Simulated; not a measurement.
System: spiropentane, C5H8, net charge 0, singlet state. 
Coordinates optimised at B3LYP-D3(BJ)/def2-TZVP:
SMILES: C1CC12CC2
```xyz
13

C      0.0000     0.0000     0.0000
C     -0.0042     0.7545     1.2698
C     -0.0040    -0.7717     1.2594
C      0.7672     0.0086    -1.2621
C     -0.7590     0.0085    -1.2671
H     -0.9167     1.2536     1.5717
H      0.9063     1.2537     1.5777
H     -0.9164    -1.2750     1.5546
H      0.9065    -1.2748     1.5605
H      1.2695    -0.9007    -1.5682
H      1.2693     0.9221    -1.5558
H     -1.2591    -0.9009    -1.5764
H     -1.2593     0.9220    -1.5641
```

Basis-set convergence of Hartree-Fock and CCSD correlation energies (hartree) with the program. Cores are frozen in the correlated levels unless marked. No spin-orbit coupling. Non-relativistic.

| basis | functions | E(HF) | E(corr, CCSD) |
|---|---|---|---|
| cc-pVDZ | 110 | -193.93074 | -0.74187 |
| cc-pVTZ | 262 | (withheld) | (withheld) |

**Question.** Fill in the missing entries.

**Answer.** 
- cc-pVTZ, E(HF): -193.98331
- cc-pVTZ, E(corr, CCSD): -0.87788
